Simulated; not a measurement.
## Telling isomers of BH3SSi apart by their spectra

These gas-phase data were calculated for one isomer of BH3SSi at PBE0-D4/def2-TZVP (harmonic, unscaled wavenumbers; equilibrium rotational constants with average atomic masses):

* rotational constants: 84.97, 2.375, 2.375 GHz
* all wavenumbers above 1500 cm⁻¹: 2243, 2243, 2234

Candidates:

(1) `[SiH3]B=S`, a singlet
(2) `B1[SiH2]S1`, a singlet
(3) `[BH3-][Si+]=S`, a singlet

**Question.** Which candidate do the data belong to?

**Answer.** Candidate (1). No mode falls between 2350 and 2900 cm⁻¹, where the B–H stretch of (2), (3) would stand.

The same quantities for all candidates:

|  | rotational constants (GHz) | wavenumbers above 1500 cm⁻¹ | E above the lowest, PBE0-D4/def2-TZVP (kcal/mol) |
| --- | --- | --- | --- |
| (1) | 84.97, 2.375, 2.375 | 2243, 2243, 2234 | 0.0 |
| (2) | 16.77, 6.298, 4.844 | 2726, 2253, 2238 | 0.9 |
| (3) | 119.1, 3.157, 3.157 | 2561, 2560, 2458 | 11.9 |

Programs: an electronic-structure code.

Cost: 6 timed runs behind this (inputs of 6 atoms) took 6.9 to 45 s of wall time each (median 26 s), on 2 threads of Arm Neoverse V1. The hosts were shared, so the times are rough. The program was a development build.
